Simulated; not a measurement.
A nudged elastic band was laid between two geometries of C₂H₄Cl₂ (8 atoms, charge 0, multiplicity 1).

The calculation used RKS PBE0-D4/def2-SVP.

```yaml
movable_images: 5
climbing_image: yes
spring: 5.0 eV/Å²
optimiser: quadratic models (default)
start_path: through a guess of the saddle point
force_threshold: 0.03 eV/Å
iteration_limit: 60
end_points: relaxed
```

First end point:

```xyz
8
Properties=species:S:1:pos:R:3
Cl -1.766 -1.069 0.375
C -0.632 0.181 -0.200
Cl -0.637 0.261 -1.982
H -1.035 1.140 0.148
C 0.758 -0.080 0.318
H 1.438 0.714 -0.023
H 1.125 -1.047 -0.053
H 0.748 -0.100 1.417
```

Last end point:

```xyz
8
Properties=species:S:1:pos:R:3
Cl -1.546 -1.365 1.992
C -0.112 0.661 -0.697
Cl -0.707 0.126 -2.220
H -0.719 1.454 -0.251
C 0.980 0.165 -0.117
H 1.303 0.561 0.849
H 1.576 -0.622 -0.585
H -0.773 -0.981 1.030
```

**Question.** What changes between the two ends?

**Answer.** Bonds broken: Cl1–C2, C5–H8. Bonds formed: Cl1–H8. C2H4Cl2 becomes C2H3Cl + ClH.

**Question.** What energy profile does the band end with?

**Answer.** The forces met the threshold. The highest image is number 4 of 0 to 6, 2.50 eV above the first end and 1.58 eV above the last; the last end lies 0.92 eV above the first. Neighbouring images differ by up to 1.5 eV, so the band resolves the path poorly. A vibrational analysis at the climbing image gives one clearly imaginary mode, 1413i cm⁻¹: a first-order saddle point. The orbitals stay closed-shell, which can raise the energy where a bond breaks towards radicals; this wasn't checked here.

| image | path coordinate (Å) | energy (eV) | Cl1–C2 (Å) | C5–H8 (Å) | Cl1–H8 (Å) |
| --- | --- | --- | --- | --- | --- |
| 0 | 0.00 | 0.00 | 1.78 | 1.10 | 2.89 |
| 1 | 0.63 | 0.08 | 1.79 | 1.10 | 2.72 |
| 2 | 1.26 | 0.20 | 1.79 | 1.10 | 2.61 |
| 3 | 1.90 | 0.97 | 2.02 | 1.09 | 2.10 |
| 4 | 2.53 | 2.50 | 2.64 | 1.25 | 1.79 |
| 5 | 3.27 | 1.06 | 3.08 | 2.02 | 1.31 |
| 6 | 4.02 | 0.92 | 3.66 | 2.39 | 1.29 |

**Question.** What is the geometry of the highest image?

**Answer.** 
```xyz
8
Properties=species:S:1:pos:R:3
Cl -1.638 -0.906 1.312
C -0.322 0.465 -0.519
Cl -0.842 -0.107 -2.007
H -0.920 1.282 -0.108
C 0.833 -0.026 0.118
H 1.313 0.668 0.816
H 1.492 -0.676 -0.465
H 0.084 -0.698 0.853
```

The band took 15 iterations and of the order of 4 core-minutes.

The run took 2.2 min on 2 threads of Arm Neoverse V1 (shared host), peak memory 0.17 GiB.
